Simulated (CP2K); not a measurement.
# C5H6 (cyclopentadiene): levels of theory compared

We compute a comparison of 5 runs (HF/3-21G, AM1, DFTB2-UFF, PM3, GFN1-xTB) of C5H6 (cyclopentadiene). 

The results are computed with CP2K 2026.2.

6 further runs of the same task are left out: 3 that didn't finish, 3 set aside as unsound or not needed.

## 1. Starting point

C5H6: 11 atoms, total charge 0, spin state singlet. SMILES: `C1=CCC=C1`. One bond was lengthened or shortened from a relaxed shape.

Bond lengths: C1–C2 1.342 Å, C2–C3 1.493 Å, C3–C4 1.493 Å, C1–C5 1.460 Å, C4–C5 1.342 Å, C1–H6 1.082 Å, C2–H7 1.081 Å, C3–H8 1.098 Å, C3–H9 1.098 Å, C4–H10 1.081 Å, C5–H11 1.245 Å. Some angles: C1–C2–C3 109.1°, C2–C1–C5 109.2°, C2–C3–C4 103.4°, C3–C4–C5 109.1°, C1–C5–C4 109.2°, C1–C2–H7 126.8°, C3–C2–H7 124.1°, C2–C1–H6 126.1°, C5–C1–H6 124.7°, C2–C3–H8 112.0°.

## 2. The energy at HF/3-21G (run 1)

calc.inp reads:

```
&GLOBAL
   PROJECT calc
   RUN_TYPE ENERGY
   PRINT_LEVEL MEDIUM
&END GLOBAL

&FORCE_EVAL
   METHOD QUICKSTEP
   &DFT
      BASIS_SET_FILE_NAME ./3_21g.basis
      POTENTIAL_FILE_NAME POTENTIAL
      &QS
         METHOD GAPW
         EPS_DEFAULT 1.0E-10
      &END QS
      &MGRID
         CUTOFF 280
         REL_CUTOFF 50
         NGRIDS 4
      &END MGRID
      &POISSON
         PERIODIC NONE
         POISSON_SOLVER MULTIPOLE
      &END POISSON
      ! SCF settings
      &SCF
         SCF_GUESS ATOMIC
         EPS_SCF 1.0E-07
         MAX_SCF 150
         ADDED_MOS 3
         &DIAGONALIZATION
            ALGORITHM STANDARD
         &END DIAGONALIZATION
         &MIXING
            METHOD DIRECT_P_MIXING
            ALPHA 0.4
         &END MIXING
      &END SCF
      ! functional
      &XC
         &XC_FUNCTIONAL NONE
         &END XC_FUNCTIONAL
         ! exact exchange
         &HF
            FRACTION 1
            &SCREENING
               EPS_SCHWARZ 1.0E-10
            &END SCREENING
            &MEMORY
               MAX_MEMORY 1050
            &END MEMORY
         &END HF
      &END XC
      ! extra output
      &PRINT
         &MOMENTS
            PERIODIC F
            REFERENCE COM
            MAX_MOMENT 1
         &END MOMENTS
         &MO ON
            ENERGIES T
            OCCUPATION_NUMBERS T
            NDIGITS 6
            &EACH
               QS_SCF 0
            &END EACH
            ADD_LAST NUMERIC
         &END MO
         &LOWDIN ON
         &END LOWDIN
         &HIRSHFELD OFF
         &END HIRSHFELD
      &END PRINT
   &END DFT
   &SUBSYS
      &CELL
         ABC 11.1 9.3 11.3
         PERIODIC NONE
      &END CELL
      &COORD
         C     -1.175422     0.394790    -0.096830
         C     -0.712522    -0.025410     1.090770
         C      0.711478    -0.445610     0.938170
         C      0.991378    -0.202810    -0.507630
         C     -0.113922     0.284590    -1.092430
         H     -2.174022     0.759890    -0.299530
         H     -1.259822    -0.064410     2.022470
         H      0.860978    -1.497710     1.214370
         H      1.381578     0.132290     1.588370
         H      1.943078    -0.398010    -0.982230
         H     -0.232600     0.597500    -2.291400
      &END COORD
      &TOPOLOGY
         &CENTER_COORDINATES
         &END CENTER_COORDINATES
      &END TOPOLOGY
      &KIND C
         BASIS_SET 3-21G
         POTENTIAL ALL
         LEBEDEV_GRID 194
         RADIAL_GRID 100
      &END KIND
      &KIND H
         BASIS_SET 3-21G
         POTENTIAL ALL
         LEBEDEV_GRID 194
         RADIAL_GRID 100
      &END KIND
   &END SUBSYS
&END FORCE_EVAL
```

Command:

```
$ OMP_NUM_THREADS=1 cp2k.psmp calc.inp > calc.out
```

Output:

```text
CP2K| version string:                                       CP2K version 2026.2
[...]
 GLOBAL| Method name                                                        CP2K
[...]
 GLOBAL| Run type                                                         ENERGY
[...]
 DFT| Spin restricted Kohn-Sham (RKS) calculation                            RKS
 DFT| Multiplicity                                                             1
[...]
 DFT| Charge                                                                   0
[...]
 QS| Method:                                                                GAPW
[...]
 QS| Density cutoff [a.u.]:                                                140.0
[...]
 QS| Relative density cutoff [a.u.]:                                        25.0
[...]
                             - Atoms:                                         11
[...]
                             - Spherical basis functions:                     57
[...]
 Number of electrons:                                                         36
[...]
     1 P_Mix/Diag. 0.40E+00    0.8     0.47815945      -193.9569099758 -1.94E+02
[...]
    17 DIIS/Diag.  0.10E-06    0.4     0.00000009      -191.7010281377  2.84E-13
  *** SCF run converged in    17 steps ***
[...]
  Overlap energy of the core charge distribution:               0.00001303040749
  Self energy of the core charge distribution:               -154.02657684847242
  Core Hamiltonian energy:                                    -33.03774710202359
  Hartree energy:                                              63.90004429152503
  Exchange-correlation energy:                                  0.00000000000000
  Hartree-Fock Exchange energy:                               -27.86624818622396
[...]
                     Mulliken Population Analysis
 #  Atom  Element  Kind  Atomic population                           Net charge
       1     C        1          6.246367                             -0.246367
       2     C        1          6.213949                             -0.213949
       3     C        1          6.497017                             -0.497017
       4     C        1          6.221180                             -0.221180
       5     C        1          6.209860                             -0.209860
       6     H        2          0.766125                              0.233875
       7     H        2          0.768908                              0.231092
       8     H        2          0.754027                              0.245973
       9     H        2          0.755475                              0.244525
      10     H        2          0.768084                              0.231916
      11     H        2          0.799009                              0.200991
 # Total charge                             36.000000                 -0.000000
[...]
  Dipole moment [Debye]
    X=  0.2816801E+00 Y= -0.1914827E+00 Z=  0.4180106E+00  Total=      0.5392051
 ENERGY| Total FORCE_EVAL ( QS ) energy [hartree]           -191.701028137686762
[...]
```

Run time: 9.9 s. Hardware: 1 thread of Intel Xeon Platinum 8488C (Sapphire Rapids), shared host; peak memory 0.65 GiB.

## 3. The energy at AM1 (run 2)

molecule.xyz reads:

```xyz
11

C     -1.175422     0.394790    -0.096830
C     -0.712522    -0.025410     1.090770
C      0.711478    -0.445610     0.938170
C      0.991378    -0.202810    -0.507630
C     -0.113922     0.284590    -1.092430
H     -2.174022     0.759890    -0.299530
H     -1.259822    -0.064410     2.022470
H      0.860978    -1.497710     1.214370
H      1.381578     0.132290     1.588370
H      1.943078    -0.398010    -0.982230
H     -0.232600     0.597500    -2.291400
```

calc.inp reads:

```
&GLOBAL
  PROJECT_NAME calc
  RUN_TYPE ENERGY
  PRINT_LEVEL MEDIUM
&END GLOBAL
&FORCE_EVAL
  METHOD QS
  &DFT
    &QS
      METHOD AM1
      EPS_DEFAULT 1.0E-10
      &SE
        &COULOMB
          CUTOFF [angstrom] 50
          RC_RANGE [angstrom] 0
        &END COULOMB
        &EXCHANGE
          CUTOFF [angstrom] 50
          RC_RANGE [angstrom] 0
        &END EXCHANGE
      &END SE
    &END QS
    &POISSON
      PERIODIC NONE
      POISSON_SOLVER ANALYTIC
    &END POISSON
    &SCF
      SCF_GUESS ATOMIC
      EPS_SCF 1.0E-07
      MAX_SCF 30
      &OT
        MINIMIZER DIIS
        PRECONDITIONER FULL_ALL
      &END OT
      &OUTER_SCF
        EPS_SCF 1.0E-07
        MAX_SCF 10
      &END OUTER_SCF
    &END SCF
    &PRINT
      &MOMENTS
        PERIODIC F
        REFERENCE COM
        MAX_MOMENT 1
      &END MOMENTS
      &MO_CUBES
        NLUMO 3
        NHOMO -1
        WRITE_CUBE F
      &END MO_CUBES
      &HIRSHFELD OFF
      &END HIRSHFELD
    &END PRINT
  &END DFT
  &SUBSYS
    &CELL
      ABC 14.1 12.3 14.3
      PERIODIC NONE
    &END CELL
    &TOPOLOGY
      COORD_FILE_NAME molecule.xyz
      COORD_FILE_FORMAT XYZ
      &CENTER_COORDINATES
      &END CENTER_COORDINATES
    &END TOPOLOGY
  &END SUBSYS
&END FORCE_EVAL
```

Command:

```
$ OMP_NUM_THREADS=1 cp2k.psmp -i calc.inp > calc.out 2>&1
```

Output:

```text
CP2K| version string:                                       CP2K version 2026.2
[...]
 GLOBAL| Method name                                                        CP2K
[...]
 GLOBAL| Run type                                                         ENERGY
[...]
                             - Atoms:                                         11
[...]
                             - Spherical basis functions:                     26
[...]
 Number of electrons:                                                         26
[...]
     1 OT DIIS     0.15E+00    0.0     0.35588540       -20.3795082836 -2.04E+01
[...]
    11 OT DIIS     0.15E+00    0.0     0.00000005       -26.4973176606 -4.53E-12
  *** SCF run converged in    11 steps ***
  Core-core repulsion energy [eV]:                           1882.26798599329891
  Core Hamiltonian energy [eV]:                             -1104.50548975386482
  Two-electron integral energy [eV]:                        -2997.58235653997190
  Electronic energy [eV]:                                   -2603.29666802385100
  Total energy [eV]:                                         -721.02868203055186
  Atomic reference energy [eV]:                               723.06612621212582
  Heat of formation [kcal/mol]:                                46.98458272658900
[...]
 SE_DIPOLE| Moment [Debye]         -0.29091486       0.15192867      -0.25355571
 SE_DIPOLE| Derivative [a.u.]       0.00000000       0.00000000       0.00000000
 *** WARNING in qs_scf_post_se.F:140 :: Printing of MO cube files not ***
 *** implemented for Semi-Empirical method.                           ***
 ENERGY| Total FORCE_EVAL ( QS ) energy [hartree]            -26.497317660557997
[...]
```

Wall time 1.3 s (1 thread of Intel Xeon Platinum 8488C (Sapphire Rapids), shared host); peak memory 0.2 GiB.

Runs 3 to 4 aren't shown in full; the table further down has their settings and results.

## 4. A single-point energy at GFN1-xTB (run 5)

molecule.inp reads:

```
&GLOBAL
   PROJECT_NAME molecule
   RUN_TYPE ENERGY
   PRINT_LEVEL MEDIUM
&END GLOBAL
&FORCE_EVAL
   METHOD QS
   &DFT
      CHARGE 0
      MULTIPLICITY 1
      ! Quickstep
      &QS
         METHOD XTB
         EPS_DEFAULT 1.0E-10
         &XTB
            GFN_TYPE 1
            CHECK_ATOMIC_CHARGES F
         &END XTB
      &END QS
      &POISSON
         PERIODIC NONE
         POISSON_SOLVER ANALYTIC
      &END POISSON
      &SCF
         SCF_GUESS ATOMIC
         EPS_SCF 1.0E-06
         MAX_SCF 80
         ADDED_MOS 4
         &DIAGONALIZATION
            ALGORITHM STANDARD
         &END DIAGONALIZATION
         &MIXING
            METHOD BROYDEN_MIXING
            ALPHA 0.2
            NBUFFER 8
         &END MIXING
      &END SCF
      &PRINT
         &MOMENTS
            PERIODIC F
            REFERENCE COM
            MAX_MOMENT 1
         &END MOMENTS
         &MO ON
            ENERGIES T
            OCCUPATION_NUMBERS T
            NDIGITS 6
            &EACH
               QS_SCF 0
            &END EACH
            ADD_LAST NUMERIC
         &END MO
         &HIRSHFELD OFF
         &END HIRSHFELD
      &END PRINT
   &END DFT
   ! atoms, cell and kinds
   &SUBSYS
      &CELL
         ABC [angstrom] 16.1 14.3 16.3
         PERIODIC NONE
      &END CELL
      &COORD
         SCALED T
         C    0.43416460   0.55340559   0.50230890
         C    0.46291615   0.52402098   0.57516779
         C    0.55136335   0.49463636   0.56580583
         C    0.56874845   0.51161538   0.47710644
         C    0.50009627   0.54569930   0.44122914
         H    0.37213975   0.57893706   0.48987331
         H    0.42892236   0.52129371   0.63232730
         H    0.56064907   0.42106294   0.58275061
         H    0.59298447   0.53504895   0.60569540
         H    0.62786025   0.49796503   0.44798988
         H    0.49272497   0.56758112   0.36767270
      &END COORD
   &END SUBSYS
&END FORCE_EVAL
```

Command:

```
$ OMP_NUM_THREADS=1 cp2k.psmp -i molecule.inp -o molecule.out
```

Output:

```text
CP2K| version string:                                       CP2K version 2026.2
[...]
 GLOBAL| Method name                                                        CP2K
[...]
 GLOBAL| Run type                                                         ENERGY
[...]
                             - Atoms:                                         11
[...]
                             - Spherical basis functions:                     32
[...]
 Number of electrons:                                                         26
[...]
     1 NoMix/Diag. 0.20E+00    0.0     0.06423525       -13.7445131338 -1.37E+01
[...]
    28 Broy./Diag. 0.20E+00    0.0     0.00000045       -13.7457058578  4.12E-08
  *** SCF run converged in    28 steps ***
[...]
 TB_DIPOLE| Moment [Debye]          0.38588775      -0.24800995       0.54263769
 TB_DIPOLE| Derivative [a.u.]       0.00000000       0.00000000       0.00000000
[...]
 ENERGY| Total FORCE_EVAL ( QS ) energy [hartree]            -13.745705857803307
[...]
```

Run time: 1.1 s. Hardware: 1 thread of Intel Xeon Platinum 8488C (Sapphire Rapids), shared host; peak memory 0.2 GiB.

## 5. All runs side by side

| run | level | scheme | iteration cap | energy (Eh) | dipole moment (D) | wall time |
| --- | --- | --- | --- | --- | --- | --- |
| 1 | HF/3-21G | GAPW | 150 | -191.701028 | 0.54 | 9.9 s |
| 2 | AM1 | – | 30 | -26.497318 | 0.41 | 1.3 s |
| 3 | DFTB2-UFF | – | 40 | -10.754079 | 0.70 | 1.4 s |
| 4 | PM3 | – | 50 | -25.117419 | 0.45 | 1.4 s |
| 5 | GFN1-xTB | – | 80 | -13.745706 | 0.71 | 1.1 s |

## 6. Summary of results

| quantity | value |
| --- | --- |
| run 5: total energy | -13.74571 Eh |
| run 5: dipole moment (from atomic charges alone) | 0.71 D |
| run 5: HOMO energy | -11.12 eV |
| run 5: LUMO energy | -7.36 eV |
| run 5: HOMO–LUMO gap | 3.77 eV |
| run 5: dispersion energy | -9.47 kJ/mol |

In words: The dipole moment (its size) runs from 0.41 D (AM1) to 0.71 D (GFN1-xTB). Some of these are taken from atomic charges alone. Force-field and semi-empirical energies have zeros of their own, so their totals don't compare. All runs together took 15 s, the longest 9.9 s.
